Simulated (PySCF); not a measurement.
PySCF input:

```python
from pyscf import gto, scf, dft

mol = gto.M(
    atom='''
    N    -0.00000000   -0.00000000   -0.61062679
    O     0.00000000    0.00000000    0.53429844
    ''',
    basis='def2-tzvpd',
    charge=0,
    spin=1,
    symmetry='C2v',
    verbose=4,
)

mf = dft.UKS(mol, xc='m062x').density_fit(auxbasis='def2-universal-jkfit')
mf.grids.level = 4
mf.conv_tol = 1e-9
mf.max_cycle = 100
mf.max_memory = 1500
mf.kernel()
if not mf.converged:
    mf = mf.newton()
    mf.kernel(mf.make_rdm1())
mf.analyze()
```

Task: What final total energy does it print?

Result: -129.89565 Eh (M06-2X/def2-TZVPD).
